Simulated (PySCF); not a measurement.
For zinc-blende AlN (metastable phase), PBE (PySCF, GTH pseudopotentials, Gaussian basis) gives:

```
Quantity                   Result
-------------------  ------------
lattice parameter a       4.407 Å
bulk modulus              193 GPa
cohesive energy      5.72 eV/atom
```

Q: What does CCSD in PySCF (GTH pseudopotentials, Gaussian basis) give for the same quantities?

A: 
- lattice constant a: 4.374 Å (decreases by 0.7 %)
- bulk modulus: 212 GPa (goes up by 9.8 %)
- cohesive energy: 5.84 eV/atom (rises by 0.12 eV/atom)

Changes are worked out from the printed values. The CCSD results have estimated numerical uncertainties of 0.02 Å, 6 GPa and 0.12 eV/atom, so the change in cohesive energy is not resolved.

Unless a cell is named, each level is at its own relaxed cell (PBE 10.70, CCSD 10.46 Å³/atom).
